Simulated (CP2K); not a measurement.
# O3 (ozone): levels of theory compared

Aim: a comparison of 3 runs (AM1, DFTB2, PM6) of O3 (ozone). 

The calculation is run with CP2K 2026.2.

19 further runs of the same task are left out: 15 that didn't finish, 4 set aside as unsound or not needed.

## Step 1: The molecule

O3: 3 atoms, total charge 0, spin state singlet. As SMILES, `O=[O+][O-]`. The O2–O3 distance was set to 2.724 Å, away from the relaxed value. At this shape a bond of the SMILES string is far longer than usual.

Bond lengths: O1–O2 1.238 Å.

## Step 2: The energy at AM1 (run 1)

molecule.xyz

```xyz
3

O      1.317788    -1.941243     0.518342
O      0.240188    -1.722943    -0.050558
O     -0.619800     0.853500    -0.250100
```

gas.inp

```
&GLOBAL
    PROJECT_NAME gas
    RUN_TYPE ENERGY
    PRINT_LEVEL MEDIUM
&END GLOBAL

&FORCE_EVAL
    METHOD QUICKSTEP
    &DFT
        &QS
            METHOD AM1
            EPS_DEFAULT 1.0E-10
            &SE
                &COULOMB
                    CUTOFF [angstrom] 50
                    RC_RANGE [angstrom] 0
                &END COULOMB
                &EXCHANGE
                    CUTOFF [angstrom] 50
                    RC_RANGE [angstrom] 0
                &END EXCHANGE
            &END SE
        &END QS
        &POISSON
            PERIODIC NONE
            POISSON_SOLVER ANALYTIC
        &END POISSON
        &SCF
            SCF_GUESS ATOMIC
            EPS_SCF 1.0E-06
            MAX_SCF 40
            &OT
                MINIMIZER CG
                PRECONDITIONER FULL_SINGLE_INVERSE
            &END OT
            &OUTER_SCF
                EPS_SCF 1.0E-06
                MAX_SCF 10
            &END OUTER_SCF
        &END SCF
        &PRINT
            &MOMENTS
                PERIODIC F
                REFERENCE COM
                MAX_MOMENT 1
            &END MOMENTS
            &MO_CUBES
                NLUMO 3
                NHOMO -1
                WRITE_CUBE F
            &END MO_CUBES
            &HIRSHFELD OFF
            &END HIRSHFELD
        &END PRINT
    &END DFT
    &SUBSYS
        &CELL
            ABC 17.9 18.8 16.8
            PERIODIC NONE
        &END CELL
        &TOPOLOGY
            COORD_FILE_NAME molecule.xyz
            COORD_FILE_FORMAT XYZ
            &CENTER_COORDINATES
            &END CENTER_COORDINATES
        &END TOPOLOGY
    &END SUBSYS
&END FORCE_EVAL
```

Started as:

```console
$ OMP_NUM_THREADS=1 cp2k.psmp gas.inp > gas.out
```

Output:

```text
CP2K| version string:                                       CP2K version 2026.2
[...]
 GLOBAL| Method name                                                        CP2K
[...]
 GLOBAL| Run type                                                         ENERGY
[...]
                             - Atoms:                                          3
[...]
                             - Spherical basis functions:                     12
[...]
 Number of electrons:                                                         18
[...]
     1 OT CG       0.80E-01    0.0     0.43905546       -33.6763995638 -3.37E+01
[...]
    36 OT CG       0.28E+00    0.0     0.00000096       -34.9099335247 -2.39E-11
  *** SCF run converged in    36 steps ***
  Core-core repulsion energy [eV]:                            671.80955057989706
  Core Hamiltonian energy [eV]:                             -1549.25456695638445
  Two-electron integral energy [eV]:                         -145.00517034218058
  Electronic energy [eV]:                                   -1621.75715212747491
  Total energy [eV]:                                         -949.94760154757773
  Atomic reference energy [eV]:                               956.04672743929632
  Heat of formation [kcal/mol]:                               140.64919550235888
[...]
 SE_DIPOLE| Moment [Debye]         -0.05199785       0.02652028      -0.02574535
 SE_DIPOLE| Derivative [a.u.]       0.00000000       0.00000000       0.00000000
 *** WARNING in qs_scf_post_se.F:140 :: Printing of MO cube files not ***
 *** implemented for Semi-Empirical method.                           ***
 ENERGY| Total FORCE_EVAL ( QS ) energy [hartree]            -34.909933524703774
[...]
```

Run time: 1.7 s. Hardware: 1 thread of Arm Neoverse V1, shared host.

## Step 3: The energy at DFTB2 (run 2)

molecule.xyz is that of step 2.

qs.inp

```
&GLOBAL
   PROJECT qs
   RUN_TYPE ENERGY
   PRINT_LEVEL MEDIUM
&END
&FORCE_EVAL
   METHOD QUICKSTEP
   &DFT
      CHARGE 0
      MULTIPLICITY 1
      &QS
         METHOD DFTB
         EPS_DEFAULT 1.0E-10
         &DFTB
            SELF_CONSISTENT T
            &PARAMETER
               PARAM_FILE_PATH DFTB/scc
               PARAM_FILE_NAME scc_parameter
               UFF_FORCE_FIELD uff_table
            &END
         &END
      &END
      &POISSON
         PERIODIC NONE
         POISSON_SOLVER ANALYTIC
      &END
      &SCF
         SCF_GUESS ATOMIC
         EPS_SCF 1.0E-06
         MAX_SCF 40
         &OT ON
            MINIMIZER CG
            PRECONDITIONER FULL_SINGLE_INVERSE
         &END
         &OUTER_SCF
            EPS_SCF 1.0E-06
            MAX_SCF 10
         &END
      &END
      &PRINT
         &MOMENTS
            PERIODIC F
            REFERENCE COM
            MAX_MOMENT 1
         &END
         &MO_CUBES
            NLUMO 3
            NHOMO -1
            WRITE_CUBE F
         &END
         &HIRSHFELD OFF
         &END
      &END
   &END
   &SUBSYS
      &CELL
         ABC [angstrom] 9.9 10.8 8.8
         PERIODIC NONE
      &END
      &TOPOLOGY
         COORD_FILE_NAME molecule.xyz
         COORD_FILE_FORMAT XYZ
         &CENTER_COORDINATES
         &END
      &END
   &END
&END
```

Started as:

```console
$ OMP_NUM_THREADS=1 cp2k.psmp -i qs.inp -o qs.out
```

Output:

```text
CP2K| version string:                                       CP2K version 2026.2
[...]
 GLOBAL| Method name                                                        CP2K
[...]
 GLOBAL| Run type                                                         ENERGY
[...]
                             - Atoms:                                          3
[...]
                             - Spherical basis functions:                     12
[...]
 Number of electrons:                                                         18
[...]
     1 OT CG       0.80E-01    0.0     0.37332976        -8.0871657344 -8.09E+00
[...]
    33 OT CG       0.49E-01    0.0     0.00000032        -9.5879824877 -3.45E-12
  *** SCF run converged in    33 steps ***
[...]
 TB_DIPOLE| Moment [Debye]          1.10959428      -2.33739549       0.36199661
 TB_DIPOLE| Derivative [a.u.]       0.00000000       0.00000000       0.00000000
 *** WARNING in qs_scf_post_tb.F:608 :: Printing of MO cube files not ***
 *** implemented for TB methods.                                      ***
 ENERGY| Total FORCE_EVAL ( QS ) energy [hartree]             -9.587982487663384
[...]
```

It took 1.3 s on 1 thread of Arm Neoverse V1, shared host.

## Step 4: The energy at PM6 (run 3)

molecule.xyz is that of step 3.

molecule.inp

```
&GLOBAL
    PROJECT molecule
    RUN_TYPE ENERGY
    PRINT_LEVEL MEDIUM
&END GLOBAL

&FORCE_EVAL
    METHOD QS
    &DFT
        &QS
            METHOD PM6
            EPS_DEFAULT 1.0E-10
            &SE
                &COULOMB
                    CUTOFF [angstrom] 50
                    RC_RANGE [angstrom] 0
                &END COULOMB
                &EXCHANGE
                    CUTOFF [angstrom] 50
                    RC_RANGE [angstrom] 0
                &END EXCHANGE
            &END SE
        &END QS
        &POISSON
            PERIODIC NONE
            POISSON_SOLVER ANALYTIC
        &END POISSON
        &SCF
            SCF_GUESS ATOMIC
            EPS_SCF 1.0E-06
            MAX_SCF 100
            ADDED_MOS 4
            &DIAGONALIZATION
                ALGORITHM STANDARD
            &END DIAGONALIZATION
            &MIXING
                METHOD DIRECT_P_MIXING
                ALPHA 0.4
            &END MIXING
        &END SCF
        # extra output
        &PRINT
            &MOMENTS
                PERIODIC F
                REFERENCE COM
                MAX_MOMENT 1
            &END MOMENTS
            &MO ON
                ENERGIES T
                OCCUPATION_NUMBERS T
                NDIGITS 6
                &EACH
                    QS_SCF 0
                &END EACH
                ADD_LAST NUMERIC
            &END MO
            &HIRSHFELD OFF
            &END HIRSHFELD
        &END PRINT
    &END DFT
    # atoms, cell and kinds
    &SUBSYS
        &CELL
            ABC 11.9 12.8 10.8
            PERIODIC NONE
        &END CELL
        &TOPOLOGY
            COORD_FILE_NAME molecule.xyz
            COORD_FILE_FORMAT XYZ
            &CENTER_COORDINATES
            &END CENTER_COORDINATES
        &END TOPOLOGY
    &END SUBSYS
&END FORCE_EVAL
```

Started as:

```console
$ OMP_NUM_THREADS=1 cp2k.psmp -i molecule.inp > molecule.out 2>&1
```

Output:

```text
CP2K| version string:                                       CP2K version 2026.2
[...]
 GLOBAL| Method name                                                        CP2K
[...]
 GLOBAL| Run type                                                         ENERGY
[...]
 *** WARNING in qs_environment.F:2210 :: More added MOs requested than     ***
 *** available. The full set of unoccupied MOs will be used. Use           ***
 *** 'ADDED_MOS -1' to always use all available MOs and to get rid of this ***
[...]
                             - Atoms:                                          3
[...]
                             - Spherical basis functions:                     12
[...]
 Number of electrons:                                                         18
[...]
     1 P_Mix/Diag. 0.40E+00    0.0     0.93621123       -29.5156091236 -2.95E+01
[...]
    68 DIIS/Diag.  0.47E-07    0.0     0.00000074       -31.5490455469 -4.55E-13
  *** SCF run converged in    68 steps ***
  Core-core repulsion energy [eV]:                            615.78986016928513
  Core Hamiltonian energy [eV]:                             -1417.27863231393872
  Two-electron integral energy [eV]:                         -114.00883307969477
  Electronic energy [eV]:                                   -1474.28304885378611
  Total energy [eV]:                                         -858.49318868450098
  Atomic reference energy [eV]:                               869.12982143929628
  Heat of formation [kcal/mol]:                               245.28659784631245
[...]
 SE_DIPOLE| Moment [Debye]         -1.70366970       3.97352031      -0.51505844
 SE_DIPOLE| Derivative [a.u.]       0.00000000       0.00000000       0.00000000
 ENERGY| Total FORCE_EVAL ( QS ) energy [hartree]            -31.549045546893645
[...]
```

Run time: 0.32 s. Hardware: 1 thread of Arm Neoverse V1, shared host.

## Step 5: The series

```
run  level                cell  vacuum round the molecule  energy (Eh)  dipole moment (D)  heat of formation (kcal/mol)  wall time
  1    AM1  (17.9, 18.8, 16.8)                          8   -34.909934               0.06                         140.6      1.7 s
  2  DFTB2    (9.9, 10.8, 8.8)                          4    -9.587982               2.61                             –      1.3 s
  3    PM6  (11.9, 12.8, 10.8)                          5   -31.549046               4.35                         245.3     0.32 s
```

## Step 6: Summary of results

```
                quantity           value
     run 3: total energy    -31.54905 Eh
    run 3: dipole moment          4.35 D
      run 3: HOMO energy        -9.19 eV
      run 3: LUMO energy        -4.88 eV
    run 3: HOMO–LUMO gap         4.32 eV
run 3: heat of formation  245.3 kcal/mol
```

The dipole moment (its size) runs from 0.06 D (AM1) to 4.35 D (PM6). Some of these are taken from atomic charges alone. In runs 1, 2, 3 a closed-shell determinant meets a far-stretched bond, which it describes badly. Force-field and semi-empirical energies have zeros of their own, so their totals don't compare. All runs together took 3.3 s, the longest 1.7 s.
